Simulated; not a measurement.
C3H6FNO can be A, `CC(F)C(=N)O`, or B, `C=NC(C)(O)F`.

Program: an electronic-structure code. Geometries: PBE0-D4/def2-TZVP. ΔE: electronic, gas phase. CCSD(T)/CBS adds triple-zeta CCSD(T) − MP2 to the extrapolated MP2 energy (def2 sets, frozen cores). DFT in def2-TZVPP. B3LYP here is the variant with VWN-RPA as its local correlation; programs differ in this. One conformer a species, not always the lowest.

A:

Z-matrix (Å, degrees):
```
C
C 1 1.509
H 1 1.091 2 109.7
H 1 1.092 2 110.2 3 119.7
H 1 1.090 2 110.1 3 -120.2
F 2 1.384 1 109.2 3 58.8
C 2 1.511 1 112.1 3 179.9
H 2 1.094 1 111.1 3 -59.1
N 7 1.262 2 127.1 1 110.8
O 7 1.338 2 112.1 1 -66.9
H 9 1.015 7 111.5 2 3.7
H 10 0.967 7 106.5 2 179.7
```

B:

Z-matrix (Å, degrees):
```
C
N 1 1.429
O 1 1.375 2 106.2
C 1 1.512 2 110.3 3 -123.8
F 1 1.403 2 112.4 3 117.4
C 2 1.258 1 119.4 3 -119.9
H 3 0.962 1 108.1 2 -172.6
H 4 1.089 1 109.3 2 58.1
H 4 1.092 1 109.6 2 178.4
H 4 1.090 1 110.2 2 -62.1
H 6 1.092 2 123.7 1 0.6
H 6 1.089 2 118.2 1 -179.5
```

Which isomer does CCSD(T)/CBS put lower? Give the gap. (Best estimate.)

Computed: A, by 31.4 kJ/mol.

Give E(B) − E(A) in kJ/mol with B3LYP, PBE-D4, B2PLYP, B3LYP-D4, CCSD/def2-TZVPP, r2SCAN-D4, PBE0-D4. (An estimate is asked.)

Computed: B3LYP 37.8, PBE-D4 41.6, B2PLYP 35.6, B3LYP-D4 37.2, CCSD/def2-TZVPP 30.8, r2SCAN-D4 38.4, PBE0-D4 40.2. None reverses the order clearly.

Largest T1 diagnostic: 0.013.

Wall-clock times of runs on species here (12 atoms): PBE-D4/def2-TZVPP single point (2 runs), 2.3 to 2.8 s each; B3LYP-D4/def2-TZVPP single point (2 runs), 3.7 to 4.8 s each; PBE0-D4/def2-TZVP relaxation (2 runs), 34 to 42 s each; CCSD(T)/def2-TZVPP single point (2 runs), 2.7 to 5.3 min each. They ran on 4 threads of Arm Neoverse V1 (where recorded). Some hosts were shared, and the program was a development build.
